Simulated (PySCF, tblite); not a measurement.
**C3H4AlF3N2, a complex of two parts: infrared bands, interaction energy, NMR shifts and electronic excitations**

What infrared bands, interaction energy, NMR shifts and electronic excitations should one expect for `[F][Al]([F])[F]` with `c1cn[nH]c1`?

Programs: tblite 0.8.0 and PySCF 2.14.0. All values are calculated, for the isolated system unless a continuum is named. Atoms count from 0, parts from 1.

### Step 1. Starting point

13 atoms, charge 0, multiplicity 1; geometry: rigid parts in contact. Parts: 1 = atoms 0–3, `[F][Al]([F])[F]`, charge 0; 2 = atoms 4–12, `c1cn[nH]c1`, charge 0.

### Step 2. Bringing the parts together with GFN2-xTB

What the job is given:

```
{"job": {"kind": "dock", "xc": "GFN2-xTB", "basis": "xTB"}, "charge": 0, "multiplicity": 1, "parts": [{"atoms": "0-3", "charge": 0, "multiplicity": 1}, {"atoms": "4-12", "charge": 0, "multiplicity": 1}]}
F     -0.914260    -1.349915    -0.066771
Al    -0.000351    -0.000078     0.000110
F      0.241817     0.752495     1.427180
F      0.672794     0.597498    -1.360519
C     -3.800815     0.940229    -0.537289
C     -3.011154     2.092638    -0.404487
N     -1.943586     2.026129    -1.173313
N     -2.025507     0.857078    -1.799820
C     -3.128637     0.164154    -1.450095
H     -4.720757     0.717292    -0.038346
H     -3.180822     2.951484     0.213273
H     -1.304915     0.585129    -2.449317
H     -3.349521    -0.800017    -1.861476
```

With the program's defaults for keys left out, this is: GFN2-xTB search for minima from random contacts, gas phase.

Command:

```sh
> OMP_NUM_THREADS=1 python cluster_run.py task.json out
```

This one command runs all jobs of the session in turn.

Standard output:

```text
step      E/eV     max force
  0    -810.93688    1.208
  1    -810.96719    1.105
  2    -811.11000    0.949
  3    -811.14691    0.994
  4    -811.20399    0.738
  5    -811.25239    0.731
  6    -811.29116    0.769
  7    -811.33975    0.711
  8    -811.38923    0.966
  9    -811.47324    1.255
 10    -811.56785    1.194
 11    -811.60032    1.460
 12    -811.67847    0.552
 13    -811.70762    0.488
 14    -811.74674    0.739
 15    -811.80867    1.240
 16    -811.88244    1.247
 17    -811.94624    0.635
 18    -811.99240    0.488
 19    -812.01752    0.534
 20    -812.04156    0.436
 21    -812.06134    0.416
 22    -812.07838    0.382
 23    -812.10133    0.593
 24    -812.12212    0.552
 25    -812.14764    0.484
 26    -812.16965    0.572
 27    -812.19586    0.515
 28    -812.22207    0.555
 29    -812.24551    0.383
 30    -812.26188    0.333
 31    -812.27307    0.316
 32    -812.28141    0.284
 33    -812.28790    0.157
 34    -812.29264    0.153
 35    -812.29874    0.210
 36    -812.30627    0.281
 37    -812.31449    0.250
 38    -812.32009    0.173
 39    -812.32342    0.152
 40    -812.32593    0.150
 41    -812.32959    0.189
 42    -812.33440    0.202
 43    -812.33991    0.254
 44    -812.34537    0.246
 45    -812.35116    0.161
 46    -812.35492    0.187
 47    -812.35884    0.125
 48    -812.36162    0.136
 49    -812.36429    0.138
 50    -812.36684    0.159
 51    -812.37109    0.136
 52    -812.37688    0.121
 53    -812.38072    0.178
 54    -812.38177    0.098
 55    -812.38350    0.114
 56    -812.38545    0.114
 57    -812.38676    0.097
 58    -812.38795    0.078
 59    -812.38895    0.066
 60    -812.38942    0.059
 61    -812.38990    0.063
 62    -812.39042    0.070
 63    -812.39126    0.075
 64    -812.39263    0.105
 65    -812.39429    0.120
 66    -812.39554    0.091
 67    -812.39653    0.084
 68    -812.39749    0.098
 69    -812.39843    0.094
 70    -812.39930    0.085
 71    -812.40006    0.073
 72    -812.40076    0.086
 73    -812.40168    0.099
 74    -812.40298    0.095
 75    -812.40414    0.075
 76    -812.40473    0.040
 77    -812.40500    0.040
 78    -812.40524    0.044
 79    -812.40547    0.040
 80    -812.40566    0.030
 81    -812.40575    0.018
 82    -812.40582    0.017
 83    -812.40588    0.020
 84    -812.40595    0.023
 85    -812.40603    0.026
 86    -812.40610    0.021
 87    -812.40616    0.019
 88    -812.40619    0.017
 89    -812.40622    0.019
 90    -812.40626    0.024
 91    -812.40634    0.026
 92    -812.40645    0.036
 93    -812.40659    0.038
 94    -812.40675    0.030
 95    -812.40690    0.032
 96    -812.40706    0.030
 97    -812.40724    0.028
 98    -812.40745    0.039
 99    -812.40774    0.055
100    -812.40815    0.069
101    -812.40869    0.075
102    -812.40924    0.061
103    -812.40938    0.111
104    -812.41001    0.060
105    -812.41030    0.056
106    -812.41092    0.064
107    -812.41172    0.087
108    -812.41285    0.128
109    -812.41386    0.145
110    -812.41436    0.123
111    -812.41492    0.053
112    -812.41511    0.030
113    -812.41521    0.022
114    -812.41525    0.011

distinct minima (kcal/mol above the lowest): 0.00 0.45
binding energy -46.792 kcal/mol
```

The steps of the relaxation:

```csv
step,energy from step 0 (eV),largest force (eV/Å)
0,0.0000,1.2083
4,-0.2671,0.7380
8,-0.4524,0.9664
12,-0.7416,0.5514
16,-0.9456,1.2474
20,-1.1047,0.4352
24,-1.1852,0.5527
28,-1.2852,0.5554
32,-1.3445,0.2839
36,-1.3694,0.2813
40,-1.3890,0.1502
44,-1.4085,0.2459
48,-1.4247,0.1361
52,-1.4400,0.1216
56,-1.4486,0.1141
60,-1.4525,0.0595
64,-1.4558,0.1055
68,-1.4606,0.0981
72,-1.4639,0.0861
76,-1.4678,0.0404
80,-1.4688,0.0294
84,-1.4691,0.0238
88,-1.4693,0.0172
92,-1.4696,0.0359
96,-1.4702,0.0292
100,-1.4713,0.0689
104,-1.4731,0.0601
108,-1.4760,0.1278
112,-1.4782,0.0295
114,-1.4784,0.0105
```

Distances of close pairs at the start and the end, largest changes first:

| bond | before (Å) | after (Å) | change (Å) |
| --- | --- | --- | --- |
| Al1–N6 | 3.043 | 1.954 | -1.088 |
| Al1–F3 | 1.631 | 1.659 | +0.027 |
| F0–Al1 | 1.631 | 1.658 | +0.027 |
| N7–C8 | 1.349 | 1.334 | -0.015 |
| Al1–F2 | 1.631 | 1.643 | +0.011 |
| C4–C5 | 1.403 | 1.393 | -0.010 |
| C4–C8 | 1.374 | 1.382 | +0.008 |
| C5–N6 | 1.317 | 1.322 | +0.005 |

Bonds that formed: Al1–N6.

Contacts between the parts in the structure taken on (a selection, picked against the atoms' radii; other short pairs can be missing):

| atoms | distance (Å) | kind (by distance and angle) | angle (°) |
| --- | --- | --- | --- |
| Al1···N6 | 1.95 | bonding distance | – |
| Al1···N7 | 2.70 | inside the van der Waals sum | – |

Minima and a leading contact of each: 0.00 kcal/mol, Al1···N6 1.95 Å (bond); 0.45 kcal/mol, Al1···N6 1.96 Å (bond).

### Step 3. Harmonic vibrations: GFN2-xTB

What the job is given:

```
{"job": {"kind": "ir", "xc": "GFN2-xTB", "basis": "xTB"}, "charge": 0, "multiplicity": 1, "parts": [{"atoms": "0-3", "charge": 0, "multiplicity": 1}, {"atoms": "4-12", "charge": 0, "multiplicity": 1}]}
F      0.057331    -0.968475     0.059824
Al     0.076672     0.683964    -0.078768
F      0.429707     1.610349     1.231157
F      0.615077     1.139337    -1.580029
C     -3.997534     1.147519    -0.848499
C     -2.931079     1.504411    -0.025743
N     -1.830307     0.904239    -0.446137
N     -2.157734     0.177776    -1.506521
C     -3.456083     0.292492    -1.789362
H     -5.015878     1.465964    -0.769377
H     -2.908958     2.149729     0.829285
H     -1.430708    -0.355204    -1.965308
H     -3.916218    -0.217983    -2.611391
```

Method: GFN2-xTB harmonic vibrations, gas phase.

Standard output:

```text
mode    cm-1     km/mol
  1      37.4      3.08
  2      67.5      0.07
  3      76.3      0.57
  4     152.4     10.65
  5     158.7      5.14
  6     206.5     36.80
  7     236.0     27.37
  8     241.9     19.81
  9     370.3    127.29
 10     579.7     10.30
 11     617.9     63.71
 12     621.7      0.81
 13     672.1     59.51
 14     796.1    202.15
 15     812.2     41.28
 16     841.6      6.18
 17     853.7    165.28
 18     862.3      0.58
 19     871.6     17.68
 20     903.5     15.58
 21    1045.7     32.27
 22    1065.4     33.44
 23    1118.9     18.40
 24    1180.6     34.22
 25    1218.1     28.55
 26    1372.5     44.79
 27    1385.6     31.47
 28    1454.9      1.47
 29    1523.9     24.08
 30    3178.2      0.05
 31    3181.8      0.34
 32    3202.0      1.03
 33    3394.3     85.66
```

The strongest bands and the atoms that carry them:

| cm⁻¹ | km/mol | atoms |
| --- | --- | --- |
| 370 | 127.3 | Al1 70 % |
| 618 | 63.7 | F3 31 %, F0 31 %, F2 27 %, Al1 10 % |
| 672 | 59.5 | H11 75 %, N6 13 % |
| 796 | 202.2 | Al1 50 %, F3 24 %, F0 24 % |
| 854 | 165.3 | Al1 51 %, F2 32 % |
| 3394 | 85.7 | H11 93 % |

Strongest bands of the parts alone (cm⁻¹, km/mol): part 1: 298 (91), 894 (154), 894 (154); part 2: 661 (48), 1391 (37), 3176 (27).

On forming the cluster at 298.15 K and 1 atm (harmonic, kcal/mol): zero-point energy +1.17, all enthalpy terms beyond the electronic energy +1.34, −TΔS +10.83.

### Step 4. Counterpoise and decomposition: PBE0-D3(BJ)/def2-SVPD

The job, as its differences from that of step 3:

```diff
@@ -1,2 +1,2 @@
-{"job": {"kind": "ir", "xc": "GFN2-xTB", "basis": "xTB"}, "charge": 0, "multiplicity": 1, "parts": [{"atoms": "0-3", "charge": 0, "multiplicity": 1}, {"atoms": "4-12", "charge": 0, "multiplicity": 1}]}
+{"job": {"kind": "inter", "xc": "PBE0", "basis": "def2-SVPD", "disp": "d3bj", "pairs": false}, "charge": 0, "multiplicity": 1, "parts": [{"atoms": "0-3", "charge": 0, "multiplicity": 1}, {"atoms": "4-12", "charge": 0, "multiplicity": 1}]}
 F      0.057331    -0.968475     0.059824
```

Method: PBE0-D3(BJ)/def2-SVPD interaction energy, counterpoise and uncorrected, gas phase.

Standard output:

```text
part 1, own basis, geometry of the cluster
coarse grid: 4888 points
cycle   1  E = -541.2702083795  dE =  9.149e-02  |g| = 8.884e-01  |ddm| = 2.163e+00
cycle   2  E = -541.0499512342  dE =  2.203e-01  |g| = 1.482e+00  |ddm| = 1.548e+00
cycle   3  E = -541.4105862232  dE = -3.606e-01  |g| = 1.940e-02  |ddm| = 9.133e-01
cycle   4  E = -541.4106438974  dE = -5.767e-05  |g| = 8.126e-03  |ddm| = 2.222e-02
cycle   5  E = -541.4106499593  dE = -6.062e-06  |g| = 5.255e-03  |ddm| = 7.347e-03
cycle   6  E = -541.4106543794  dE = -4.420e-06  |g| = 5.979e-04  |ddm| = 3.135e-03
final grid: 46704 points
cycle   7  E = -541.4823157014  dE = -1.487e-05  |g| = 2.416e-03  |ddm| = 1.173e-02
cycle   8  E = -541.4823148118  dE =  8.897e-07  |g| = 3.421e-03  |ddm| = 3.000e-03
cycle   9  E = -541.4823166551  dE = -1.843e-06  |g| = 1.748e-04  |ddm| = 1.947e-03
cycle  10  E = -541.4823166598  dE = -4.709e-09  |g| = 4.759e-05  |ddm| = 1.261e-04
cycle  11  E = -541.4823166600  dE = -2.082e-10  |g| = 3.477e-05  |ddm| = 4.804e-05
cycle  12  E = -541.4823166602  dE = -1.904e-10  |g| = 1.688e-06  |ddm| = 2.174e-05
converged SCF energy = -541.4823166602

part 2, own basis, geometry of the cluster
coarse grid: 7864 points
cycle   1  E = -225.7289239593  dE =  1.011e+00  |g| = 3.633e-01  |ddm| = 4.860e+00
cycle   2  E = -225.6946696129  dE =  3.425e-02  |g| = 5.375e-01  |ddm| = 1.421e+00
cycle   3  E = -225.7638772516  dE = -6.921e-02  |g| = 7.968e-02  |ddm| = 8.245e-01
cycle   4  E = -225.7651553888  dE = -1.278e-03  |g| = 3.213e-02  |ddm| = 1.501e-01
cycle   5  E = -225.7654033543  dE = -2.480e-04  |g| = 5.322e-03  |ddm| = 6.811e-02
cycle   6  E = -225.7654081400  dE = -4.786e-06  |g| = 2.798e-03  |ddm| = 1.089e-02
final grid: 77096 points
cycle   7  E = -225.7906985505  dE = -1.478e-05  |g| = 7.195e-03  |ddm| = 6.367e-02
cycle   8  E = -225.7906798719  dE =  1.868e-05  |g| = 1.167e-02  |ddm| = 3.830e-02
cycle   9  E = -225.7907104188  dE = -3.055e-05  |g| = 1.589e-03  |ddm| = 2.213e-02
cycle  10  E = -225.7907110637  dE = -6.449e-07  |g| = 2.512e-04  |ddm| = 2.850e-03
cycle  11  E = -225.7907110773  dE = -1.361e-08  |g| = 7.156e-05  |ddm| = 7.097e-04
cycle  12  E = -225.7907110784  dE = -1.084e-09  |g| = 2.819e-05  |ddm| = 1.572e-04
cycle  13  E = -225.7907110786  dE = -1.708e-10  |g| = 1.113e-05  |ddm| = 5.557e-05
converged SCF energy = -225.7907110786

part 1, own basis, relaxed alone
coarse grid: 4888 points
cycle   1  E = -541.2861236479  dE =  1.168e-01  |g| = 8.788e-01  |ddm| = 2.158e+00
cycle   2  E = -541.0962955616  dE =  1.898e-01  |g| = 1.415e+00  |ddm| = 1.448e+00
cycle   3  E = -541.4199971591  dE = -3.237e-01  |g| = 1.812e-02  |ddm| = 8.391e-01
cycle   4  E = -541.4200494833  dE = -5.232e-05  |g| = 4.588e-03  |ddm| = 1.996e-02
cycle   5  E = -541.4200526818  dE = -3.198e-06  |g| = 8.229e-04  |ddm| = 3.951e-03
final grid: 46704 points
cycle   6  E = -541.4923536398  dE = -1.871e-05  |g| = 3.754e-03  |ddm| = 1.329e-02
cycle   7  E = -541.4923511553  dE =  2.484e-06  |g| = 5.519e-03  |ddm| = 4.835e-03
cycle   8  E = -541.4923559469  dE = -4.792e-06  |g| = 1.459e-04  |ddm| = 3.023e-03
cycle   9  E = -541.4923559490  dE = -2.065e-09  |g| = 9.745e-05  |ddm| = 1.230e-04
cycle  10  E = -541.4923559503  dE = -1.349e-09  |g| = 3.475e-05  |ddm| = 6.843e-05
cycle  11  E = -541.4923559505  dE = -1.930e-10  |g| = 1.575e-06  |ddm| = 2.541e-05
converged SCF energy = -541.4923559505

part 2, own basis, relaxed alone
coarse grid: 7864 points
cycle   1  E = -225.7325834743  dE =  9.907e-01  |g| = 3.544e-01  |ddm| = 4.830e+00
cycle   2  E = -225.7007167686  dE =  3.187e-02  |g| = 5.203e-01  |ddm| = 1.341e+00
cycle   3  E = -225.7658522232  dE = -6.514e-02  |g| = 7.934e-02  |ddm| = 7.707e-01
cycle   4  E = -225.7671294564  dE = -1.277e-03  |g| = 3.137e-02  |ddm| = 1.498e-01
cycle   5  E = -225.7673618354  dE = -2.324e-04  |g| = 5.892e-03  |ddm| = 6.535e-02
cycle   6  E = -225.7673664031  dE = -4.568e-06  |g| = 3.679e-03  |ddm| = 1.189e-02
cycle   7  E = -225.7673693378  dE = -2.935e-06  |g| = 7.473e-04  |ddm| = 7.478e-03
final grid: 77096 points
cycle   8  E = -225.7923949275  dE = -2.123e-05  |g| = 5.661e-03  |ddm| = 8.219e-02
cycle   9  E = -225.7923925785  dE =  2.349e-06  |g| = 6.666e-03  |ddm| = 2.106e-02
cycle  10  E = -225.7924029967  dE = -1.042e-05  |g| = 1.061e-03  |ddm| = 1.066e-02
cycle  11  E = -225.7924032545  dE = -2.578e-07  |g| = 2.753e-04  |ddm| = 1.718e-03
cycle  12  E = -225.7924032714  dE = -1.688e-08  |g| = 5.513e-05  |ddm| = 6.013e-04
cycle  13  E = -225.7924032717  dE = -3.717e-10  |g| = 3.859e-05  |ddm| = 1.695e-04
cycle  14  E = -225.7924032721  dE = -3.309e-10  |g| = 8.812e-06  |ddm| = 6.999e-05
converged SCF energy = -225.7924032721

cluster
final grid: 123800 points
cycle   1  E = -767.3376492546  dE = -4.798e-02  |g| = 2.529e-01  |ddm| = 4.199e+00
cycle   2  E = -767.3016907894  dE =  3.596e-02  |g| = 4.703e-01  |ddm| = 1.035e+00
cycle   3  E = -767.3533652866  dE = -5.167e-02  |g| = 2.961e-02  |ddm| = 5.894e-01
cycle   4  E = -767.3535246494  dE = -1.594e-04  |g| = 1.091e-02  |ddm| = 6.422e-02
cycle   5  E = -767.3535452374  dE = -2.059e-05  |g| = 4.789e-03  |ddm| = 1.706e-02
cycle   6  E = -767.3535497751  dE = -4.538e-06  |g| = 1.719e-03  |ddm| = 7.607e-03
cycle   7  E = -767.3535504808  dE = -7.057e-07  |g| = 3.367e-04  |ddm| = 3.160e-03
cycle   8  E = -767.3535505034  dE = -2.265e-08  |g| = 1.392e-04  |ddm| = 6.121e-04
cycle   9  E = -767.3535505082  dE = -4.745e-09  |g| = 2.217e-05  |ddm| = 2.351e-04
cycle  10  E = -767.3535505083  dE = -1.014e-10  |g| = 8.111e-06  |ddm| = 4.029e-05
converged SCF energy = -767.3535505083

part 1 in the basis of the cluster
final grid: 123800 points
cycle   1  E = -541.4849369206  dE = -2.620e-03  |g| = 4.484e-03  |ddm| = 1.825e+00
cycle   2  E = -541.4849407893  dE = -3.869e-06  |g| = 1.190e-03  |ddm| = 7.283e-02
cycle   3  E = -541.4849408572  dE = -6.795e-08  |g| = 9.362e-04  |ddm| = 4.060e-03
cycle   4  E = -541.4849409921  dE = -1.348e-07  |g| = 2.033e-04  |ddm| = 8.505e-04
cycle   5  E = -541.4849409984  dE = -6.354e-09  |g| = 2.030e-05  |ddm| = 3.697e-04
cycle   6  E = -541.4849409985  dE = -3.774e-11  |g| = 1.378e-05  |ddm| = 4.553e-05
converged SCF energy = -541.4849409985

part 2 in the basis of the cluster
final grid: 123800 points
cycle   1  E = -225.7929786626  dE = -2.270e-03  |g| = 4.747e-03  |ddm| = 3.026e+00
cycle   2  E = -225.7929881624  dE = -9.500e-06  |g| = 3.589e-03  |ddm| = 1.269e-01
cycle   3  E = -225.7929895877  dE = -1.425e-06  |g| = 2.595e-03  |ddm| = 9.352e-03
cycle   4  E = -225.7929910835  dE = -1.496e-06  |g| = 3.308e-04  |ddm| = 4.461e-03
cycle   5  E = -225.7929911044  dE = -2.087e-08  |g| = 1.626e-04  |ddm| = 6.769e-04
cycle   6  E = -225.7929911099  dE = -5.565e-09  |g| = 2.596e-05  |ddm| = 2.206e-04
cycle   7  E = -225.7929911101  dE = -1.311e-10  |g| = 1.310e-05  |ddm| = 5.795e-05
converged SCF energy = -225.7929911101

Interaction energy (kcal/mol)
  counterpoise      -49.718
  uncorrected       -52.797
  dispersion part    -2.267
  deformation         7.360
  binding           -42.357

Decomposition of the uncorrected value (kcal/mol)
  electrostatic     -72.438
  Pauli              61.994
  orbital           -40.086
  dispersion         -2.267

Charge of each part in the cluster: -0.105 0.105
```

Run time: 61 s. Hardware: 1 thread of Arm Neoverse V2, shared host; peak memory 0.68 GiB.

Contacts at this geometry (a selection, picked against the atoms' radii; other short pairs can be missing):

| atoms | distance (Å) | kind (by distance and angle) | angle (°) |
| --- | --- | --- | --- |
| Al1···N6 | 1.95 | bonding distance | – |
| Al1···N7 | 2.70 | inside the van der Waals sum | – |

The decomposition goes in steps from the parts' own densities: electrostatics between them unchanged, then the rise on making their orbitals orthogonal (called Pauli here; it holds the exchange-correlation between the parts too, so it can be small or negative at long range), then orbital relaxation, then the dispersion term. Charges of the parts share the cluster's density out in proportion to the parts' own densities.

The SCF energies in the log hold no dispersion term; the tabulated energies do.

The parts:

```
part           SMILES  deformation (kcal/mol)  HOMO alone (eV)  charge in the cluster (e)
   1  [F][Al]([F])[F]                    6.30           -11.92                     -0.105
   2       c1cn[nH]c1                    1.06            -7.28                      0.105
```

0.45 electrons are displaced on forming the cluster; the change lies nearest to N6 21 %; F0, F2, F3 about 10 % each; Al1 10 %; C5, C8 about 6 % each.

(Part 1 of 4 ends here.)
